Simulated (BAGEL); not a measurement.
# CH3O2S (SMILES C[S](=O)=O): UHF/STO-3G (density fitting with qzvpp-jkfit)

Aim: the vertical doublet–quartet gap of CH3O2S at UHF/STO-3G (density fitting with qzvpp-jkfit), from 2 runs. 

Program for the calculation: BAGEL 1.2.2.

2 further runs of the same task are left out: 2 that didn't finish. Runs told in other sessions of the task aren't counted.

### 1 The system as given

CH3O2S has 7 atoms, charge 0, and is taken as a doublet. SMILES: `C[S](=O)=O`. Geometry: relaxed at PBE0-D4/def2-TZVP.

Bond lengths: C1–S2 1.798 Å, S2–O3 1.450 Å, S2–O4 1.450 Å, C1–H5 1.088 Å, C1–H6 1.088 Å, C1–H7 1.091 Å. Angles: C1–S2–O3 107.2°, C1–S2–O4 107.2°, O3–S2–O4 121.5°, S2–C1–H5 108.0°, S2–C1–H6 108.0°, S2–C1–H7 106.3°, H5–C1–H6 112.1°, H5–C1–H7 111.1°, H6–C1–H7 111.1°.

### 2 The energy at UHF/STO-3G (density fitting with qzvpp-jkfit)

Input file job.json:

```json
{ "bagel" : [

{
  "title" : "molecule",
  "basis" : "sto-3g",
  "df_basis" : "qzvpp-jkfit",
  "angstrom" : "true",
  "geometry" : [
    { "atom" : "C", "xyz" : [   -0.532300,    0.464500,   -0.284100 ] },
    { "atom" : "S", "xyz" : [    0.474000,   -0.693500,    0.653300 ] },
    { "atom" : "O", "xyz" : [    0.598200,   -1.897300,   -0.145500 ] },
    { "atom" : "O", "xyz" : [    1.640800,    0.031500,    1.117700 ] },
    { "atom" : "H", "xyz" : [   -1.455100,   -0.039900,   -0.562200 ] },
    { "atom" : "H", "xyz" : [   -0.715000,    1.335200,    0.342000 ] },
    { "atom" : "H", "xyz" : [    0.050700,    0.731400,   -1.166900 ] }
  ]
},
{ "title" : "uhf", "nopen" : 1 },
{ "title" : "print", "file" : "orbitals.molden", "orbitals" : "true" }

]}
```

Launch:

```bash
$ BAGEL_NUM_THREADS=1 BAGEL job.json > job.out
```

The program printed:

```text
* using 1 threads per process

  ===============================================================
  ===============================================================

  *** Geometry ***

  { "atom" : "C", "xyz" : [     -1.005901,      0.877778,     -0.536871 ] },
  { "atom" : "S", "xyz" : [      0.895730,     -1.310525,      1.234558 ] },
  { "atom" : "O", "xyz" : [      1.130434,     -3.585377,     -0.274955 ] },
  { "atom" : "O", "xyz" : [      3.100663,      0.059526,      2.112147 ] },
  { "atom" : "H", "xyz" : [     -2.749740,     -0.075400,     -1.062404 ] },
  { "atom" : "H", "xyz" : [     -1.351154,      2.523162,      0.646286 ] },
  { "atom" : "H", "xyz" : [      0.095809,      1.382146,     -2.205121 ] },

  Number of auxiliary basis functions:      411

  Since a DF basis is specified, we compute 2- and 3-index integrals:
    o Being stored without compression. Storage requirement is 0.002 GB

  Number of basis functions:       27
  Number of electrons      :       41

    * METHOD: MOLECULE                             0.10

  *** Open-shell HF ***

  === Nuclear Repulsion ===
   183.1846243706

      * DIIS with orbital gradients will be used.

  === UHF iteration (sto-3g) ===
      0       -579.45909462          0.05275308           0.02
      1       -579.65828061          0.02186085           0.02
      2       -579.69051207          0.00806309           0.02
      3       -579.69660980          0.00228798           0.02
      4       -579.69901292          0.00120992           0.02
      5       -579.69985803          0.00085039           0.02
      6       -579.70063885          0.00040865           0.02
      7       -579.70081831          0.00022386           0.02
      8       -579.70087974          0.00005072           0.02
      9       -579.70088339          0.00001625           0.02
     10       -579.70088432          0.00000874           0.02
     11       -579.70088466          0.00000611           0.02
     12       -579.70088486          0.00000677           0.02
     13       -579.70088486          0.00000673           0.02
     14       -579.70088486          0.00000652           0.02
     15       -579.70088485          0.00000636           0.02
     16       -579.70088483          0.00000512           0.02
     17       -579.70088482          0.00000302           0.02
     18       -579.70088483          0.00000106           0.02
     19       -579.70088484          0.00000085           0.02
     20       -579.70088485          0.00000074           0.02
     21       -579.70088485          0.00000055           0.02
     22       -579.70088485          0.00000027           0.02
     23       -579.70088485          0.00000014           0.02
     24       -579.70088485          0.00000006           0.02
     25       -579.70088485          0.00000002           0.02
     26       -579.70088485          0.00000002           0.02
     27       -579.70088485          0.00000001           0.02
     28       -579.70088485          0.00000001           0.02
     29       -579.70088485          0.00000001           0.02
    * SCF iteration converged.

    * S^2 (UHF) is 0.7856

    * Permanent dipole moment:
           (    0.936447,    -0.581841,     0.115406) a.u.

    * METHOD: UHF                                  0.71

    * METHOD: PRINT                                0.00

  ===============================================================
```

Run time: 0.93 s. Hardware: 1 thread of Arm Neoverse V2, shared host.

### 3 The quartet

Input file hf.json:

```json
{ "bagel" : [

{
  "title" : "molecule",
  "basis" : "sto-3g",
  "df_basis" : "qzvpp-jkfit",
  "angstrom" : true,
  "geometry" : [
    { "atom" : "C", "xyz" : [      -0.532300,       0.464500,      -0.284100 ] },
    { "atom" : "S", "xyz" : [       0.474000,      -0.693500,       0.653300 ] },
    { "atom" : "O", "xyz" : [       0.598200,      -1.897300,      -0.145500 ] },
    { "atom" : "O", "xyz" : [       1.640800,       0.031500,       1.117700 ] },
    { "atom" : "H", "xyz" : [      -1.455100,      -0.039900,      -0.562200 ] },
    { "atom" : "H", "xyz" : [      -0.715000,       1.335200,       0.342000 ] },
    { "atom" : "H", "xyz" : [       0.050700,       0.731400,      -1.166900 ] }
  ]
},

{
  "title" : "uhf",
  "nopen" : 3
},

{
  "title" : "print",
  "file" : "orbitals.molden",
  "orbitals" : true
}

]}
```

Launch:

```bash
$ BAGEL_NUM_THREADS=1 BAGEL hf.json > hf.out
```

The program printed:

```text
* using 1 threads per process

  ===============================================================
  ===============================================================

  *** Geometry ***

  { "atom" : "C", "xyz" : [     -1.005901,      0.877778,     -0.536871 ] },
  { "atom" : "S", "xyz" : [      0.895730,     -1.310525,      1.234558 ] },
  { "atom" : "O", "xyz" : [      1.130434,     -3.585377,     -0.274955 ] },
  { "atom" : "O", "xyz" : [      3.100663,      0.059526,      2.112147 ] },
  { "atom" : "H", "xyz" : [     -2.749740,     -0.075400,     -1.062404 ] },
  { "atom" : "H", "xyz" : [     -1.351154,      2.523162,      0.646286 ] },
  { "atom" : "H", "xyz" : [      0.095809,      1.382146,     -2.205121 ] },

  Number of auxiliary basis functions:      411

  Since a DF basis is specified, we compute 2- and 3-index integrals:
    o Being stored without compression. Storage requirement is 0.002 GB

  Number of basis functions:       27
  Number of electrons      :       41

    * METHOD: MOLECULE                             0.10

  *** Open-shell HF ***

  === Nuclear Repulsion ===
   183.1846243706

      * DIIS with orbital gradients will be used.

  === UHF iteration (sto-3g) ===
      0       -579.19283863          0.03908399           0.02
      1       -579.35165858          0.01864480           0.02
      2       -579.38202865          0.00436753           0.02
      3       -579.39062714          0.00276676           0.02
      4       -579.39767270          0.00151858           0.02
      5       -579.40222854          0.00098675           0.02
      6       -579.40447249          0.00045580           0.02
      7       -579.40469263          0.00025387           0.02
      8       -579.40477740          0.00014144           0.02
      9       -579.40478977          0.00017853           0.02
     10       -579.40478972          0.00017856           0.02
     11       -579.40478426          0.00013745           0.02
     12       -579.40477825          0.00007340           0.02
     13       -579.40477919          0.00002264           0.02
     14       -579.40477950          0.00002211           0.02
     15       -579.40477947          0.00002279           0.02
     16       -579.40477937          0.00001832           0.02
     17       -579.40477923          0.00000803           0.02
     18       -579.40477924          0.00000645           0.02
     19       -579.40477924          0.00000404           0.02
     20       -579.40477924          0.00000366           0.02
     21       -579.40477925          0.00000382           0.02
     22       -579.40477925          0.00000384           0.02
     23       -579.40477925          0.00000415           0.02
     24       -579.40477924          0.00000276           0.02
     25       -579.40477924          0.00000157           0.02
     26       -579.40477925          0.00000086           0.02
     27       -579.40477925          0.00000052           0.02
     28       -579.40477925          0.00000039           0.02
     29       -579.40477925          0.00000040           0.02
     30       -579.40477925          0.00000038           0.02
     31       -579.40477925          0.00000036           0.02
     32       -579.40477925          0.00000035           0.02
     33       -579.40477925          0.00000031           0.02
     34       -579.40477925          0.00000031           0.02
     35       -579.40477925          0.00000034           0.02
     36       -579.40477925          0.00000022           0.02
     37       -579.40477925          0.00000016           0.02
     38       -579.40477925          0.00000007           0.02
     39       -579.40477925          0.00000004           0.02
     40       -579.40477925          0.00000003           0.02
     41       -579.40477925          0.00000002           0.02
     42       -579.40477925          0.00000002           0.02
     43       -579.40477925          0.00000002           0.02
     44       -579.40477925          0.00000001           0.02
     45       -579.40477925          0.00000001           0.02
     46       -579.40477925          0.00000001           0.02
     47       -579.40477925          0.00000001           0.02
    * SCF iteration converged.

    * S^2 (UHF) is 3.8059

    * Permanent dipole moment:
           (    0.232408,     0.041855,    -0.255303) a.u.

    * METHOD: UHF                                  1.16

    * METHOD: PRINT                                0.00

  ===============================================================
```

Wall time 1.4 s (1 thread of Arm Neoverse V2, shared host).

### 4 Summary of results

At UHF/STO-3G (density fitting with qzvpp-jkfit):

| quantity | value |
| --- | --- |
| doublet: total energy | -579.70088 Eh |
| doublet: dipole moment | 2.82 D |
| doublet: ⟨S²⟩ | 0.786 |
| quartet: total energy | -579.40478 Eh |
| quartet: dipole moment | 0.88 D |
| quartet: ⟨S²⟩ | 3.806 |
| vertical energy of the quartet above the doublet | 8.057 eV |

What this shows: At this shape the quartet lies 8.06 eV (186 kcal/mol) above the doublet. In a minimal basis such a difference can be off by several eV, whatever the method.
